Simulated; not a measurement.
Nudged elastic band run: AlClFH2

Input:

```yaml
crystal:
  periodic: [false, false, false]
  atoms:
    - { symbol: Al, position_ang: [0.177976, -0.714595, -0.095566] }
    - { symbol: H, position_ang: [-0.750847, 0.257542, 2.150241] }
    - { symbol: H, position_ang: [1.520382, 0.046672, -0.543799] }
    - { symbol: Cl, position_ang: [-1.684732, 0.362973, -0.494943] }
    - { symbol: F, position_ang: [0.15702, 0.047408, 1.929066] }
magnetization:
  spin_polarized: true
  initial_magnetization: 1
basis:
  gaussian: { orbitals: cc-pVDZ }
hamiltonian:
  xc: pbe0
neb:
  order_check: false
  images: 7
  f_tol: 0.03
  max_iterations: 60
  final_atoms:
    - { symbol: Al, position_ang: [0.25101945, -0.77067331, -0.0337958] }
    - { symbol: H, position_ang: [-0.74695507, 0.36512128, 1.6938811] }
    - { symbol: H, position_ang: [1.51359557, 0.10193619, -0.50573178] }
    - { symbol: Cl, position_ang: [-1.67211671, 0.37782723, -0.15378365] }
    - { symbol: F, position_ang: [0.07425575, -0.07421139, 1.94442913] }
  initial_path:
    images:
      - { positions_ang: [[0.177976, -0.714595, -0.095566], [-0.750847, 0.257542, 2.150241], [1.520382, 0.046672, -0.543799], [-1.684732, 0.362973, -0.494943], [0.15702, 0.047408, 1.929066]] }
      - { positions_ang: [[0.13731972, -0.54307163, -0.07069278], [-0.57180235, 0.19701999, 2.06585615], [1.48456808, -0.01818147, -0.59146578], [-1.73095569, 0.31740675, -0.66346702], [0.10066924, 0.04682636, 2.20476843]] }
      - { positions_ang: [[0.09666345, -0.37154826, -0.04581956], [-0.3927577, 0.13649798, 1.9814713], [1.44875415, -0.08303493, -0.63913256], [-1.77717937, 0.2718405, -0.83199103], [0.04431847, 0.04624471, 2.48047086]] }
      - { positions_ang: [[0.05600717, -0.2000249, -0.02094634], [-0.21371305, 0.07597597, 1.89708645], [1.41294023, -0.1478884, -0.68679934], [-1.82340306, 0.22627426, -1.00051505], [-0.01203229, 0.04566307, 2.75617329]] }
      - { positions_ang: [[0.01535089, -0.02850153, 0.00392688], [-0.0346684, 0.01545396, 1.8127016], [1.37712631, -0.21274187, -0.73446612], [-1.86962675, 0.18070801, -1.16903907], [-0.06838305, 0.04508142, 3.03187572]] }
      - { positions_ang: [[0.07426803, -0.21404448, -0.00550379], [-0.21274006, 0.10287079, 1.78299647], [1.41124362, -0.13407235, -0.67728254], [-1.82024924, 0.22998781, -0.91522521], [-0.03272335, 0.01525822, 2.76001407]] }
      - { positions_ang: [[0.13318517, -0.39958742, -0.01493446], [-0.39081173, 0.19028762, 1.75329135], [1.44536094, -0.05540284, -0.62009895], [-1.77087173, 0.27926762, -0.66141136], [0.00293635, -0.01456498, 2.48815242]] }
      - { positions_ang: [[0.19210231, -0.58513037, -0.02436513], [-0.5688834, 0.27770445, 1.72358622], [1.47947826, 0.02326668, -0.56291536], [-1.72149422, 0.32854742, -0.4075975], [0.03859605, -0.04438819, 2.21629078]] }
      - { positions_ang: [[0.25101945, -0.77067331, -0.0337958], [-0.74695507, 0.36512128, 1.6938811], [1.51359557, 0.10193619, -0.50573178], [-1.67211671, 0.37782723, -0.15378365], [0.07425575, -0.07421139, 1.94442913]] }
```

Launched with:

```bash
$ dft run input.yaml --threads 1 --pin off --max-ram 2048MiB --backend cpu --events-out ev --progress --plain --runs-dir out
```

Output, in part (warnings, iteration lines):

```
WARN: NEB end point (image 0): max|allowed force component| = 9.802e-1 eV/Å (the criterion of neb.relax_end_points is 1.000e-2). That is over neb.f_tol: it is no minimum, so the barrier can be far off. Relax it first
NEB end point (image 8): max|allowed force component| = 2.237e-2 eV/Å (the criterion of neb.relax_end_points is 1.000e-2)
NEB iter   1: max|band force component| = 3.232e1 eV/Å  barrier→ = 4.8495 eV  barrier← = 4.9525 eV  Δτ_max = 0.2000 Å  (244 SCF iters)
NEB iter   2: max|band force component| = 3.294e0 eV/Å  barrier→ = 1.1436 eV  barrier← = 1.2466 eV  Δτ_max = 0.1992 Å  (226 SCF iters)
NEB iter   3: max|band force component| = 1.438e1 eV/Å  barrier→ = 1.7563 eV  barrier← = 1.8593 eV  Δτ_max = 0.1003 Å  (229 SCF iters)
NEB iter   4: max|band force component| = 5.218e0 eV/Å  barrier→ = 0.8870 eV  barrier← = 0.9900 eV  Δτ_max = 0.2000 Å  (208 SCF iters)
NEB iter   5: max|band force component| = 1.505e0 eV/Å  barrier→ = 0.7218 eV  barrier← = 0.8248 eV  Δτ_max = 0.2000 Å  (223 SCF iters)
NEB iter   6: max|band force component| = 2.925e1 eV/Å  barrier→ = 2.8470 eV  barrier← = 2.9500 eV  Δτ_max = 0.1021 Å  (232 SCF iters)
NEB iter   7: max|band force component| = 1.005e1 eV/Å  barrier→ = 0.7118 eV  barrier← = 0.8148 eV  Δτ_max = 0.2000 Å  (211 SCF iters)
NEB iter   8: max|band force component| = 4.152e0 eV/Å  barrier→ = 0.4774 eV  barrier← = 0.5804 eV  Δτ_max = 0.1963 Å  (228 SCF iters)
NEB iter   9: max|band force component| = 1.318e0 eV/Å  barrier→ = 0.4549 eV  barrier← = 0.5579 eV  Δτ_max = 0.1994 Å  (222 SCF iters)
NEB iter  10: max|band force component| = 1.794e0 eV/Å  barrier→ = 0.3118 eV  barrier← = 0.4148 eV  Δτ_max = 0.0999 Å  (213 SCF iters)
NEB iter  11: max|band force component| = 1.575e0 eV/Å  barrier→ = 0.2246 eV  barrier← = 0.3276 eV  Δτ_max = 0.0990 Å  (212 SCF iters)
NEB iter  12: max|band force component| = 5.620e-1 eV/Å  barrier→ = 0.1241 eV  barrier← = 0.2272 eV  Δτ_max = 0.1993 Å  (210 SCF iters)
NEB iter  13: max|band force component| = 5.436e-1 eV/Å  barrier→ = 0.0611 eV  barrier← = 0.1642 eV  Δτ_max = 0.1978 Å  (207 SCF iters)
NEB iter  14: max|band force component| = 4.243e-1 eV/Å  barrier→ = -0.0115 eV  barrier← = 0.0915 eV  CI = image 2  Δτ_max = 0.1963 Å  (215 SCF iters)
NEB iter  15: max|band force component| = 4.788e-1 eV/Å  barrier→ = -0.0411 eV  barrier← = 0.0619 eV  CI = image 1  Δτ_max = 0.0737 Å  (215 SCF iters)
NEB iter  16: max|band force component| = 7.095e-1 eV/Å  barrier→ = -0.0331 eV  barrier← = 0.0699 eV  CI = image 1  Δτ_max = 0.0371 Å  (213 SCF iters)
NEB iter  17: max|band force component| = 4.469e-1 eV/Å  barrier→ = -0.0420 eV  barrier← = 0.0610 eV  CI = image 1  Δτ_max = 0.0277 Å  (208 SCF iters)
NEB iter  18: max|band force component| = 5.658e-1 eV/Å  barrier→ = -0.0361 eV  barrier← = 0.0670 eV  CI = image 1  Δτ_max = 0.0704 Å  (186 SCF iters)
NEB iter  19: max|band force component| = 4.261e-1 eV/Å  barrier→ = -0.0347 eV  barrier← = 0.0683 eV  CI = image 1  Δτ_max = 0.0738 Å  (209 SCF iters)
NEB iter  20: max|band force component| = 4.606e-1 eV/Å  barrier→ = -0.0477 eV  barrier← = 0.0553 eV  CI = image 1  Δτ_max = 0.0229 Å  (208 SCF iters)
NEB iter  21: max|band force component| = 3.993e-1 eV/Å  barrier→ = -0.0423 eV  barrier← = 0.0607 eV  CI = image 1  Δτ_max = 0.0220 Å  (196 SCF iters)
NEB iter  22: max|band force component| = 6.030e-1 eV/Å  barrier→ = -0.0364 eV  barrier← = 0.0666 eV  CI = image 1  Δτ_max = 0.0348 Å  (196 SCF iters)
NEB iter  23: max|band force component| = 3.695e-1 eV/Å  barrier→ = -0.0308 eV  barrier← = 0.0722 eV  CI = image 1  Δτ_max = 0.0952 Å  (205 SCF iters)
NEB iter  24: max|band force component| = 1.077e0 eV/Å  barrier→ = -0.0321 eV  barrier← = 0.0709 eV  CI = image 1  Δτ_max = 0.1483 Å  (204 SCF iters)
NEB iter  25: max|band force component| = 1.689e-1 eV/Å  barrier→ = -0.0742 eV  barrier← = 0.0288 eV  CI = image 1  Δτ_max = 0.0466 Å  (212 SCF iters)
NEB iter  26: max|band force component| = 2.461e-1 eV/Å  barrier→ = -0.0764 eV  barrier← = 0.0267 eV  CI = image 1  Δτ_max = 0.0312 Å  (211 SCF iters)
NEB iter  27: max|band force component| = 1.258e-1 eV/Å  barrier→ = -0.0775 eV  barrier← = 0.0256 eV  CI = image 1  Δτ_max = 0.0232 Å  (205 SCF iters)
NEB iter  28: max|band force component| = 1.626e-1 eV/Å  barrier→ = -0.0752 eV  barrier← = 0.0278 eV  CI = image 1  Δτ_max = 0.0188 Å  (192 SCF iters)
NEB iter  29: max|band force component| = 1.476e-1 eV/Å  barrier→ = -0.0727 eV  barrier← = 0.0303 eV  CI = image 1  Δτ_max = 0.0175 Å  (193 SCF iters)
NEB iter  30: max|band force component| = 1.280e-1 eV/Å  barrier→ = -0.0696 eV  barrier← = 0.0335 eV  CI = image 1  Δτ_max = 0.0162 Å  (190 SCF iters)
NEB iter  31: max|band force component| = 1.471e-1 eV/Å  barrier→ = -0.0659 eV  barrier← = 0.0371 eV  CI = image 1  Δτ_max = 0.0205 Å  (181 SCF iters)
NEB iter  32: max|band force component| = 1.370e-1 eV/Å  barrier→ = -0.0620 eV  barrier← = 0.0411 eV  CI = image 1  Δτ_max = 0.0194 Å  (191 SCF iters)
NEB iter  33: max|band force component| = 1.590e-1 eV/Å  barrier→ = -0.0574 eV  barrier← = 0.0456 eV  CI = image 1  Δτ_max = 0.0181 Å  (188 SCF iters)
NEB iter  34: max|band force component| = 1.961e-1 eV/Å  barrier→ = -0.0527 eV  barrier← = 0.0504 eV  CI = image 1  Δτ_max = 0.0152 Å  (191 SCF iters)
NEB iter  35: max|band force component| = 5.164e-1 eV/Å  barrier→ = -0.0481 eV  barrier← = 0.0549 eV  CI = image 1  Δτ_max = 0.0368 Å  (190 SCF iters)
NEB iter  36: max|band force component| = 2.800e-1 eV/Å  barrier→ = -0.0449 eV  barrier← = 0.0581 eV  CI = image 1  Δτ_max = 0.0355 Å  (198 SCF iters)
NEB iter  37: max|band force component| = 6.892e-1 eV/Å  barrier→ = -0.0433 eV  barrier← = 0.0598 eV  CI = image 1  Δτ_max = 0.0410 Å  (200 SCF iters)
NEB iter  38: max|band force component| = 1.957e-1 eV/Å  barrier→ = -0.0496 eV  barrier← = 0.0534 eV  CI = image 1  Δτ_max = 0.0774 Å  (197 SCF iters)
NEB iter  39: max|band force component| = 6.138e-1 eV/Å  barrier→ = -0.0590 eV  barrier← = 0.0441 eV  CI = image 1  Δτ_max = 0.0452 Å  (207 SCF iters)
NEB iter  40: max|band force component| = 1.586e-1 eV/Å  barrier→ = -0.0692 eV  barrier← = 0.0338 eV  CI = image 1  Δτ_max = 0.0251 Å  (200 SCF iters)
NEB iter  41: max|band force component| = 1.963e-1 eV/Å  barrier→ = -0.0666 eV  barrier← = 0.0365 eV  CI = image 1  Δτ_max = 0.0249 Å  (198 SCF iters)
NEB iter  42: max|band force component| = 1.660e-1 eV/Å  barrier→ = -0.0631 eV  barrier← = 0.0399 eV  CI = image 1  Δτ_max = 0.0240 Å  (194 SCF iters)
NEB iter  43: max|band force component| = 2.237e-1 eV/Å  barrier→ = -0.0591 eV  barrier← = 0.0439 eV  CI = image 1  Δτ_max = 0.0255 Å  (192 SCF iters)
NEB iter  44: max|band force component| = 1.959e-1 eV/Å  barrier→ = -0.0550 eV  barrier← = 0.0481 eV  CI = image 1  Δτ_max = 0.0276 Å  (193 SCF iters)
NEB iter  45: max|band force component| = 2.589e-1 eV/Å  barrier→ = -0.0509 eV  barrier← = 0.0521 eV  CI = image 1  Δτ_max = 0.0388 Å  (194 SCF iters)
NEB iter  46: max|band force component| = 1.992e-1 eV/Å  barrier→ = -0.0481 eV  barrier← = 0.0549 eV  CI = image 1  Δτ_max = 0.0740 Å  (202 SCF iters)
NEB iter  47: max|band force component| = 4.087e-1 eV/Å  barrier→ = -0.0495 eV  barrier← = 0.0536 eV  CI = image 1  Δτ_max = 0.1194 Å  (209 SCF iters)
NEB iter  48: max|band force component| = 1.736e-1 eV/Å  barrier→ = -0.0636 eV  barrier← = 0.0394 eV  CI = image 1  Δτ_max = 0.1039 Å  (206 SCF iters)
NEB iter  49: max|band force component| = 1.813e-1 eV/Å  barrier→ = -0.0763 eV  barrier← = 0.0267 eV  CI = image 1  Δτ_max = 0.0755 Å  (216 SCF iters)
NEB iter  50: max|band force component| = 1.584e-1 eV/Å  barrier→ = -0.0815 eV  barrier← = 0.0215 eV  CI = image 1  Δτ_max = 0.0481 Å  (209 SCF iters)
NEB iter  51: max|band force component| = 1.039e-1 eV/Å  barrier→ = -0.0831 eV  barrier← = 0.0199 eV  CI = image 1  Δτ_max = 0.0220 Å  (212 SCF iters)
NEB iter  52: max|band force component| = 1.149e-1 eV/Å  barrier→ = -0.0816 eV  barrier← = 0.0214 eV  CI = image 1  Δτ_max = 0.0152 Å  (197 SCF iters)
NEB iter  53: max|band force component| = 1.268e-1 eV/Å  barrier→ = -0.0794 eV  barrier← = 0.0236 eV  CI = image 1  Δτ_max = 0.0143 Å  (188 SCF iters)
NEB iter  54: max|band force component| = 1.100e-1 eV/Å  barrier→ = -0.0768 eV  barrier← = 0.0262 eV  CI = image 1  Δτ_max = 0.0141 Å  (167 SCF iters)
NEB iter  55: max|band force component| = 1.471e-1 eV/Å  barrier→ = -0.0739 eV  barrier← = 0.0292 eV  CI = image 1  Δτ_max = 0.0154 Å  (185 SCF iters)
NEB iter  56: max|band force component| = 1.367e-1 eV/Å  barrier→ = -0.0706 eV  barrier← = 0.0324 eV  CI = image 1  Δτ_max = 0.0158 Å  (186 SCF iters)
NEB iter  57: max|band force component| = 1.511e-1 eV/Å  barrier→ = -0.0670 eV  barrier← = 0.0361 eV  CI = image 1  Δτ_max = 0.0187 Å  (188 SCF iters)
NEB iter  58: max|band force component| = 1.513e-1 eV/Å  barrier→ = -0.0629 eV  barrier← = 0.0401 eV  CI = image 1  Δτ_max = 0.0167 Å  (191 SCF iters)
NEB iter  59: max|band force component| = 2.146e-1 eV/Å  barrier→ = -0.0584 eV  barrier← = 0.0446 eV  CI = image 1  Δτ_max = 0.0226 Å  (190 SCF iters)
NEB iter  60: max|band force component| = 1.837e-1 eV/Å  barrier→ = -0.0535 eV  barrier← = 0.0496 eV  CI = image 1  Δτ_max = 0.0201 Å  (197 SCF iters)
Error: NEB band did not converge after 60 iterations: max|band force component| = 1.84e-1 eV/Å (threshold 3.0e-2); raise `neb.max_iterations` in a new run, which can start from the last band evaluated (`neb.initial_path`, with `crystal.atoms` and `neb.final_atoms` set to its first and last images), …
```

The run ended unconverged. The band didn't meet its force threshold, so its energies are provisional: the largest band force was still 0.18 eV/Å, and over the last iterations the top stayed at 0.00 eV. The end points aren't both relaxed to the band's threshold either.

Final band:

```
image  path coordinate (Å)  energy (kJ/mol)
    0                 0.00              0.0
    1                 0.23             -5.2
    2                 0.29             -6.3
    3                 0.35             -7.2
    4                 0.40             -8.1
    5                 0.46             -8.8
    6                 0.52             -9.4
    7                 0.58             -9.8
    8                 0.63             -9.9
```

Time of the run: 16 min on 1 thread of Arm Neoverse V2, on a shared host, peak memory 0.15 GiB.
